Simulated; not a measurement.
Input (B3LYP-D3(BJ)/def2-TZVP):

Input:
```yaml
crystal:
  periodic: [false, false, false]
  atoms:
    - {symbol: S, position_ang: [-0.00295831, 0.27297512, 1.84125514]}
    - {symbol: C, position_ang: [-0.00436497, 1.61219769, 0.65970298]}
    - {symbol: C, position_ang: [-0.00196189, -0.98253980, 0.64280798]}
    - {symbol: C, position_ang: [-0.00468221, 0.97795306, -0.56629425]}
    - {symbol: C, position_ang: [-0.00308756, -0.44084047, -0.60046636]}
    - {symbol: H, position_ang: [-0.00059392, -2.01661459, 0.94667324]}
    - {symbol: H, position_ang: [-0.00568809, 1.55687621, -1.49128417]}
    - {symbol: H, position_ang: [-0.00300887, -1.03701974, -1.51172828]}
basis:
  gaussian:
    orbitals: def2-TZVP
hamiltonian:
  xc: b3lyp
  dispersion: d3bj
total_charge: -1
relax: {f_tol: 0.002, max_steps: 150}
```

End of the output:

```
mean field: 0.88 GiB planned
mean field -15033.46156688 eV, -552.4695225367 hartree, gradient 2.1e-5 eV, S^2 0.000000; 0 other end points of the search recorded, 0 dependent functions left out
the calculation of the forces begins
reference -15033.46180000 eV, -552.4695311036 hartree; 22, 22 occupied and 157, 157 virtual orbitals, 1123 factors
relax step   7: F+E_penalty+E_count = -15033.84141880 eV  Δ(F+E_penalty+E_count) = -1.142e-5 eV  max|allowed force component| = 3.526e-3 eV/Å  Δτ_max = 0.0006 Å  (35 SCF iters, accepted)
these checks for a lower state are left out or cut short: starts, cluster_reference, orbital_swaps, neighbouring_geometries, increment
integrals: 0.09 GiB planned
1123 factors; their error is unknown
mean field: 0.88 GiB planned
mean field evaluation 64: about -15033.4612 eV, gradient 4.7e-1 eV
mean field -15033.46156912 eV, -552.4695226188 hartree, gradient 2.1e-5 eV, S^2 0.000000; 0 other end points of the search recorded, 0 dependent functions left out
the calculation of the forces begins
reference -15033.46180224 eV, -552.4695311857 hartree; 22, 22 occupied and 157, 157 virtual orbitals, 1123 factors
relax step   8: F+E_penalty+E_count = -15033.84142026 eV  Δ(F+E_penalty+E_count) = -1.458e-6 eV  max|allowed force component| = 7.420e-4 eV/Å  Δτ_max = 0.0005 Å  (35 SCF iters, accepted)
integrals: 0.09 GiB planned
1123 factors; their error is unknown
mean field: 0.88 GiB planned
mean field -15033.46156912 eV, -552.4695226188 hartree, gradient 2.1e-5 eV, S^2 0.000000; 1 other end points of the search recorded, 0 dependent functions left out
the calculation of the forces begins
reference -15033.46180224 eV, -552.4695311857 hartree; 22, 22 occupied and 157, 157 virtual orbitals, 1123 factors
Total energy: -15033.84165337 eV, -552.4834904576 hartree
Atom 0 at    -0.002738     0.305021     1.819529 Å, force     0.000018     0.000051    -0.000165 eV/Å
Atom 1 at    -0.004661     1.617536     0.673358 Å, force    -0.000071     0.000250     0.000417 eV/Å
Atom 2 at    -0.001926    -0.996904     0.661603 Å, force    -0.000007    -0.000349    -0.000118 eV/Å
Atom 3 at    -0.004605     0.988542    -0.568027 Å, force     0.000032    -0.000742    -0.000194 eV/Å
Atom 4 at    -0.003101    -0.444365    -0.591253 Å, force    -0.000068     0.000197     0.000742 eV/Å
Atom 5 at    -0.000732    -2.046329     0.922928 Å, force     0.000058     0.000372    -0.000110 eV/Å
Atom 6 at    -0.005683     1.558864    -1.496032 Å, force     0.000076     0.000338    -0.000266 eV/Å
Atom 7 at    -0.002900    -1.039377    -1.501439 Å, force    -0.000038    -0.000116    -0.000304 eV/Å
Dipole moment:     0.000806    -0.835825    -0.123622 e Å
```

It need not be the lowest isomer of its formula. Whether it binds its extra electron was not tested at this geometry.
